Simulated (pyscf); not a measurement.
Single points on ωB97X-D3(BJ)/def2-SVP structures (PySCF, gas phase).

### Question
PBE/def2-TZVP puts the barrier of F–CH₂–F + O=Si(OH)–OH → HO–Si(OH)(OH)–CH(F)–F (addition across a multiple bond or ene-type step; singlet surface; C–H broken, C–Si, H–O formed) at 127.1 kJ/mol and the reaction energy at -125.5 kJ/mol, from the separated reactants. What do r²SCAN/def2-TZVP, PBE0-D3(BJ)/def2-TZVP, ωB97M-D3(BJ)/def2-TZVP give on the same structures?

### Answer
r²SCAN: ΔE‡ = 127.6 kJ/mol, ΔE = -142.8 kJ/mol; PBE0-D3(BJ): ΔE‡ = 129.3 kJ/mol, ΔE = -151.7 kJ/mol; ωB97M-D3(BJ): ΔE‡ = 144.4 kJ/mol, ΔE = -145.7 kJ/mol. PBE's barrier matches one of them and lies within 17.4 kJ/mol of the others. Its reaction energy lies over all of them, by 17.3 to 26.2 kJ/mol. On the reactant side the descent ends in a complex (not fully relaxed), 30.5 kJ/mol under the separated species and 172.6 kJ/mol under the saddle at ωB97X-D3(BJ)/def2-TZVP. At the saddle there is also a short H–Si contact that neither side keeps. One saddle was located; it need not be the lowest between these sides.
